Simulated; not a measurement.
The input, for the program:

```yaml
crystal:
  periodic: [false, false, false]
  atoms:
    - {symbol: B, position_ang: [0.000000, 0.000000, 0.251900]}
    - {symbol: Al, position_ang: [0.000000, 0.000000, -1.688900]}
    - {symbol: H, position_ang: [0.000000, 0.000000, 1.437000]}
basis:
  gaussian: {orbitals: "6-31++G**", fitting: {mean_field: def2-universal-jkfit}}
magnetization: {spin_polarized: true, initial_magnetization: 4}
correlation: {method: bccd, electrons: outside_noble_gas}
accuracy: high
scf: {omitted_lower_state_checks: [cluster_reference]}
```

```sh
$ dft run in.yaml --threads 1 --pin off --events-out ev --progress --plain --max-ram 2393MiB
```

Q: One thing in this input was set wrong on purpose, beside settings that are merely unusual. What is the gravest fault, and what does the program do?

A: Multiplicity of wrong parity. How the run ends: refused.
```
Error: a molecule whose nuclei and cores have a total charge of 19 cannot have a net charge of 0 together with 4 unpaired electrons
```

Timing: the BCCD/6-31++G** run behind this (3 atoms in its input) lasted 0.03 s of wall time on one thread of Intel Xeon Platinum 8488C. The host was shared, so the time is rough. The program was a development build.
